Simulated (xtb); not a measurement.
F4Si, triplet, at the geometry of the source list (a higher spin typed on purpose: for a closed-shell molecule this is an excited state); xtb with GFN2-xTB.

Here is a job for xtb.
```
$ xtb mol.xyz --gfn 2 --uhf 2 --ohess --json

# file mol.xyz
5

F      1.53530000    -0.16180000     0.26350000
Si     0.00000000    -0.00000000     0.00000000
F     -0.31020000     1.48660000    -0.38270000
F     -0.79490000    -0.38270000     1.29400000
F     -0.43020000    -0.94220000    -1.17480000
```

Task: What does xtb print? Leave out banner, timings and long lists.

Result: 
```
   ID    Z sym.   atoms
    1    9 F      1, 3-5
    2   14 Si     2

           -------------------------------------------------
          |                Calculation Setup                |
           -------------------------------------------------

           -------------------------------------------------
          |                 G F N 2 - x T B                 |
           -------------------------------------------------

          ...................................................
          :                      SETUP                      :
          :.................................................:
          :  # basis functions                  26          :
          :  # atomic orbitals                  25          :
          :  # shells                           11          :
          :  # electrons                        32          :
          :  max. iterations                   250          :
          :  Hamiltonian                  GFN2-xTB          :
          :  restarted?                      false          :
          :  GBSA solvation                  false          :
          :  PC potential                    false          :
          :  electronic temp.          300.0000000     K    :
          :  accuracy                    1.0000000          :
          :  -> integral cutoff          0.2500000E+02      :
          :  -> integral neglect         0.1000000E-07      :
          :  -> SCF convergence          0.1000000E-05 Eh   :
          :  -> wf. convergence          0.1000000E-03 e    :
          :  Broyden damping             0.4000000          :
          :  net charge                          0          :
          :  unpaired electrons                  2          :
          ...................................................

 iter      E             dE          RMSdq      gap      omega  full diag
   1    -20.5329192 -0.205329E+02  0.692E+00    0.00       0.0  T
   2    -20.5331930 -0.273743E-03  0.395E+00    0.00       1.0  T
   3    -20.5309979  0.219509E-02  0.844E-01    0.00       1.0  T
   4    -20.5196442  0.113537E-01  0.141E+00    0.00       1.0  T
   5    -20.5338015 -0.141574E-01  0.629E-01    0.00       1.0  T
   6    -20.5339470 -0.145417E-03  0.623E-01    0.00       1.0  T
   7    -20.5322618  0.168512E-02  0.759E-01    0.00       1.0  T
   8    -20.5140738  0.181880E-01  0.160E+00    0.00       1.0  T
   9    -20.5343856 -0.203118E-01  0.243E-01    0.00       1.0  T
[...]
 * total energy  :   -20.6397348 Eh     change       -0.7084759E-04 Eh
 * total energy  :   -20.6398316 Eh     change       -0.9680299E-04 Eh
 * total energy  :   -20.6401357 Eh     change       -0.3041173E-03 Eh
 * total energy  :   -20.6406450 Eh     change       -0.5092433E-03 Eh
 * total energy  :   -20.6411549 Eh     change       -0.5099008E-03 Eh
 * total energy  :   -20.6417661 Eh     change       -0.6111693E-03 Eh
 * total energy  :   -20.6422349 Eh     change       -0.4688088E-03 Eh
 * total energy  :   -20.6422923 Eh     change       -0.5740334E-04 Eh
 * total energy  :   -20.6423986 Eh     change       -0.1062842E-03 Eh
 * total energy  :   -20.6424122 Eh     change       -0.1365688E-04 Eh
 * total energy  :   -20.6424202 Eh     change       -0.8008556E-05 Eh
 * total energy  :   -20.6424208 Eh     change       -0.6283595E-06 Eh
   *** GEOMETRY OPTIMIZATION CONVERGED AFTER 28 ITERATIONS ***
         :: total energy             -20.642420847924 Eh    ::
[...]

    mode    ω/cm⁻¹     T·S(HO)/kcal·mol⁻¹    T·S(FR)/kcal·mol⁻¹   T·S(vib)
   ------------------------------------------------------------------------
       1     81.28    -1.15078 ( 87.47%)    -0.91215 ( 12.53%)    -1.12089
       2    112.39    -0.96218 ( 96.23%)    -0.81627 (  3.77%)    -0.95668
       3    195.48    -0.64853 ( 99.57%)    -0.65244 (  0.43%)    -0.64855
       4    231.91    -0.55579 ( 99.78%)    -0.60186 (  0.22%)    -0.55589
   ------------------------------------------------------------------------

   temp. (K)  partition function   enthalpy   heat capacity  entropy
                                   cal/mol     cal/K/mol   cal/K/mol   J/K/mol
 298.15  VIB   36.4                 2445.200     13.810     15.227
         ROT  0.542E+05              888.752      2.981     24.642
         INT  0.197E+07             3333.953     16.790     39.869
         TR   0.103E+28             1481.254      4.968     39.819
         TOT                        4815.2066    21.7586    79.6881   333.4148

       T/K    H(0)-H(T)+PV         H(T)/Eh          T*S/Eh         G(T)/Eh
   ------------------------------------------------------------------------
    298.15    0.767352E-02    0.146094E-01    0.378624E-01   -0.232530E-01
   ------------------------------------------------------------------------

         :::::::::::::::::::::::::::::::::::::::::::::::::::::
         ::                  THERMODYNAMIC                  ::
         :::::::::::::::::::::::::::::::::::::::::::::::::::::
         :: total free energy         -20.665673837497 Eh   ::
         ::.................................................::
         :: total energy              -20.642420848152 Eh   ::
         :: zero point energy           0.006935857602 Eh   ::
         :: G(RRHO) w/o ZPVE           -0.030188846946 Eh   ::
         :: G(RRHO) contrib.           -0.023252989345 Eh   ::
         :::::::::::::::::::::::::::::::::::::::::::::::::::::

optimized geometry written to: xtbopt.xyz

           -------------------------------------------------
          | TOTAL ENERGY              -20.642420848152 Eh   |
          | TOTAL ENTHALPY            -20.627811470318 Eh   |
          | TOTAL FREE ENERGY         -20.665673837497 Eh   |
          | GRADIENT NORM               0.000330789551 Eh/α |
          | HOMO-LUMO GAP               4.310723193710 eV   |
           -------------------------------------------------

normal termination of xtb
```
